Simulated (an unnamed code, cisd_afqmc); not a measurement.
Species: CH$_{3}$O, charge 0, doublet. CH3O (SMILES [CH2]O, doublet).
B3LYP-D3(BJ)/def2-TZVP minimum from the unnamed code:
```
C
O 1 1.3645
H 2 0.9632 1 109.87
H 1 1.0785 2 113.74 3 175.53
H 1 1.0823 4 121.49 2 153.15
```
Charge 0, spin multiplicity 2.

Atomisation energy term by term, kcal/mol (programs: unnamed code, cisd_afqmc). Open shells are spin-unrestricted; no spin-orbit coupling. Cores are frozen in correlated methods. Rows without X2C or -DK are non-relativistic. AFQMC/CISD: phaseless, guided by CISD from CCSD amplitudes; bars are statistical, one sigma. Outlying blocks are dropped, and bars are widened where a walk drifts. Over all cases where full CI ran beside it in this data, AFQMC minus full CI had a median of +0.1 mEh and passed +0.4 mEh in a tenth of the cases. CBS(X,Y): correlation extrapolated as X^-3, Hartree-Fock from the larger set (Q,5: extrapolated as (X+1)exp(-9√X)). A bracket is a step between two methods taken in the basis named. 'core' is core correlation in cc-pwCVTZ, 'X2C' scalar relativity in cc-pVTZ-DK, both at CCSD(T). Where a partner has so few electrons that a lower coupled-cluster level is exact, that level stands in.

```
term                                                basis  kcal/mol
-----------------------  --------------------------------  --------
Hartree-Fock                         CBS(cc-pVQZ,cc-pV5Z)    290.01
CCSD correlation                     CBS(cc-pVQZ,cc-pV5Z)    112.25
(T)                                  CBS(cc-pVQZ,cc-pV5Z)      6.56
CCSDT(Q) - CCSD(T)                                cc-pVDZ      0.46
core correlation                                cc-pwCVTZ      1.38
scalar relativity                         X2C, cc-pVTZ-DK     -0.45
minus zero-point energy  B3LYP-D3(BJ)/def2-TZVP, harmonic    -23.28
sum: D0                                                       386.9
```

The step beyond CCSD(T) by other levels: AFQMC/CISD in cc-pVDZ 0.49 ± 0.12; AFQMC/CISD in cc-pVTZ 0.62 ± 0.15 kcal/mol.
